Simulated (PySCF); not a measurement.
**Core binding energy against partial charge**

Compound: ethyl vinyl sulfide, C4H8S.
Z-matrix (Å and degrees, GFN2-xTB geometry), rows numbered from 1:
```
C 
C   1  1.3228
S   2  1.7492  1  128.98
C   3  1.8260  2  104.49  1    -3.34
C   4  1.5172  3  112.22  2   -77.97
H   1  1.0755  2  123.58  3     0.36
H   1  1.0762  2  120.29  3  -179.38
H   2  1.0795  1  121.64  3   179.26
H   4  1.0892  3  107.68  2    46.16
H   4  1.0897  3  104.44  2   161.72
H   5  1.0886  4  109.99  3  -179.74
H   5  1.0877  4  110.85  3    59.95
H   5  1.0876  4  110.26  3   -59.96
```

Binding energies: delta-SCF UKS SCAN, pcX-2 on the ionised atom, pcseg-1 elsewhere, spin-free X2C in PySCF. Charges: PBE0/pcSseg-1 ground-state density, for the ionised atom.

```tsv
atom	environment	C 1s (eV)	Mulliken (e)	IAO (e)	Hirshfeld (e)	ESP (e)
C1	terminal =CH2 carbon	289.76	-0.182	-0.364	-0.128	-0.486
C5	methyl carbon	290.76	-0.260	-0.420	-0.123	-0.300
C2	alkene CH carbon	290.96	-0.305	-0.255	-0.063	-0.130
C4	sp3 carbon bound to sulfur	291.34	-0.397	-0.334	-0.062	+0.098
```

Problem. How well does each charge scheme correlate with the binding energies over these sites?

Solution. ESP: r = 0.94, slope 2.5 eV per e; Hirshfeld: r = 0.80, slope 14.8 eV per e; IAO: r = 0.32, slope 3.1 eV per e; Mulliken: r = -0.95, slope -7.1 eV per e. ESP charges have the highest r, on only 4 points.

Problem. The point-charge model writes a binding energy as kq + V + constant, with V the potential of the other atoms' charges at the site. What does it give with the Mulliken charges?

Solution. V = Σ 14.40 eV Å × q/r over all other atoms: +1.19 eV at C1, +3.05 eV at C5, +1.93 eV at C2, +3.95 eV at C4. Fitting binding energy − V to q gives k = 4.2 eV per e and leaves an rms residual of 0.57 eV, against 0.19 eV for the fit on q alone. The model has no term for differences in relaxation between sites.

The unrestricted hole states depart most from a pure doublet (⟨S²⟩ = 0.75; over 0.85 named) for C 1s of C2 (0.85), which makes this value less certain. Isolated species at its GFN2-xTB geometry (one conformer only).

Of two timed runs behind this (inputs of 13 atoms), the shorter took 11 s of wall time and the longer 45 s, on one thread (processor not recorded). For example: PBE0/pcSseg-1 NMR shielding, 11 s.
